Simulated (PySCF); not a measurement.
Gas-phase reaction: 3 CHF + C₄H₁₀ (isobutane) → CHF₃ + 6 CH₂

Energies from PySCF (xtb for GFN2), thermal terms from the rigid-rotor harmonic-oscillator model, ideal gas at 1 bar. † marks an energy on the PBE0/def2-TZVP geometry and frequencies; other levels use their own. MP2 freezes the core. 6-31G* has spherical d functions here. Open shells (unrestricted): CH₂ (multiplicity 3); the rest are closed-shell singlets. GFN2 has no spin-polarisation term. B3LYP is the form with VWN-RPA correlation. CHF: computed as isolated molecules; such fragments, hydroxides, amides, oligomers or adducts are transient or little studied in the gas. MP2 isn't extrapolated to the basis-set limit.

```csv
level,"ΔH°(298 K), kJ"
B3LYP/def2-TZVP†,1283
BLYP/def2-TZVP†,1311
GFN2-xTB,2191
HF/6-31G*,595
MP2/def2-SVP†,___
PBE/def2-TZVP†,___
PBE0/def2-SVP†,1242
PBE0/def2-TZVP,1241
r2SCAN/def2-TZVP†,___
ωB97X-V/def2-TZVP†,___
```

Problem. What belongs in the gaps?

Solution. 
- MP2/def2-SVP†, ΔH°(298 K), kJ: 1207
- PBE/def2-TZVP†, ΔH°(298 K), kJ: 1318
- r2SCAN/def2-TZVP†, ΔH°(298 K), kJ: 1138
- ωB97X-V/def2-TZVP†, ΔH°(298 K), kJ: 1394
